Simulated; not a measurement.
**H4NSSi: vertical spin-state energies in Python**

Which spin state of H4NSSi lies lowest at this geometry? The task is vertical spin-state energies, for H4NSSi. SMILES: N[SiH2][S].

Program: an electronic-structure code, driven from Python. Level of theory: CAM-B3LYP/aug-cc-pVDZ. These are calculated values, not measurements.

**1. The structure**

Bond lengths: N1–Si2 1.649 Å, Si2–S3 2.111 Å, N1–H4 1.041 Å, N1–H5 1.006 Å, Si2–H6 1.495 Å, Si2–H7 1.488 Å. Angles: N1–Si2–S3 100.5°, N1–Si2–H6 109.5°, N1–Si2–H7 107.9°, S3–Si2–H6 111.5°, S3–Si2–H7 112.1°, H6–Si2–H7 114.3°, Si2–N1–H4 103.1°, Si2–N1–H5 109.9°, H4–N1–H5 104.9°.

h4nssi.xyz, read by the script:

```xyz
7

N    -0.66180   -0.00320   -0.85930
Si    0.64580   -0.00110    0.14560
S    -0.30820   -0.17520    2.02020
H    -1.21660    0.81210   -0.52650
H    -1.24020   -0.80420   -0.66810
H     1.37000    1.30030    0.01760
H     1.47220   -1.19670   -0.17520
```

**2. Script**

spin.py reads:

```python
"""Vertical spin-state energies of H4NSSi."""

import warnings

import dft as az

BASIS_SET = "aug-cc-pVDZ"
XC = "cam_b3lyp"

warnings.simplefilter("ignore", az.DeckWarning)

mol = az.Crystal.molecule_from_extxyz("h4nssi.xyz")

calc = mol.calculation().basis(gaussian=BASIS_SET).functional(XC)
found = {}
for unpaired in [1, 3, 5]:
    r = calc.spin("collinear", total=unpaired).run(threads=1).report
    s = unpaired / 2
    found[unpaired] = r["free_energy_ev"]
    print(f"2S+1 = {unpaired + 1}: E = {found[unpaired]:.5f} eV, <S^2> = {abs(r['mean_field']['state']['spin_squared']):.3f} (pure state {s * (s + 1):.2f})")
lowest = min(found, key=found.get)
for unpaired, e in found.items():
    print(f"multiplicity {unpaired + 1}: {(e - found[lowest]):.3f} eV above the lowest")
```

**3. The calls as engine input**

The package turns the script's settings into the engine's input (first run):

```yaml
crystal:
  periodic: [false, false, false]
  atoms:
    - { symbol: "N", position_ang: [-0.6618, -0.0032, -0.8593] }
    - { symbol: Si, position_ang: [0.6458, -0.0011, 0.1456] }
    - { symbol: S, position_ang: [-0.3082, -0.1752, 2.0202] }
    - { symbol: H, position_ang: [-1.2166, 0.8121, -0.5265] }
    - { symbol: H, position_ang: [-1.2402, -0.8042, -0.6681] }
    - { symbol: H, position_ang: [1.37, 1.3003, 0.0176] }
    - { symbol: H, position_ang: [1.4722, -1.1967, -0.1752] }
basis:
  gaussian:
    orbitals: aug-cc-pVDZ
hamiltonian:
  xc: cam_b3lyp
magnetization:
  spin_polarized: true
  initial_magnetization: 1.0
```

**4. Launch**

Command:

```console
$ python spin.py
```

What it wrote:

```text
2S+1 = 2: E = -20267.89746 eV, <S^2> = 0.754 (pure state 0.75)
2S+1 = 4: E = -20262.07953 eV, <S^2> = 3.765 (pure state 3.75)
2S+1 = 6: E = -20255.18358 eV, <S^2> = 8.762 (pure state 8.75)
multiplicity 2: 0.000 eV above the lowest
multiplicity 4: 5.818 eV above the lowest
multiplicity 6: 12.714 eV above the lowest
```

Run time: 70 s. Hardware: 1 thread of Arm Neoverse V1, shared host; peak memory 0.57 GiB.

**5. What changed from run to run**

The engine's inputs for the other runs:

Run 2, against run 1:

```diff
@@ -18 +18 @@
-  initial_magnetization: 1.0
+  initial_magnetization: 3.0
```

Run 3, against run 1:

```diff
@@ -18 +18 @@
-  initial_magnetization: 1.0
+  initial_magnetization: 5.0
```

**6. The runs side by side**

From the records of these 3 runs:

| run | 2S+1 | energy from run 1 (eV) | <S²> | SCF cycles | CPU time (s) |
| --- | --- | --- | --- | --- | --- |
| 1 | 2 | 0.0000 | 0.75 | 38 | 26 |
| 2 | 4 | 5.8179 | 3.76 | 53 | 29 |
| 3 | 6 | 12.7139 | 8.76 | 36 | 14 |

**7. What came out**

| quantity | value |
| --- | --- |
| runs compared | 3 |
| lowest | run 1 (2S+1 = 2) |
| next above it by | 5.818 eV |

In order: multiplicity 2 (+0.00 eV), multiplicity 4 (+5.82 eV) and multiplicity 6 (+12.71 eV), all at the one geometry. Reading the output:
- The geometry is a force-field or estimated start, not a minimum of this method, and the basis set is short of its limit. All parts are taken at fixed geometry, without zero-point energy.
- The species is open-shell (spin multiplicity 2).
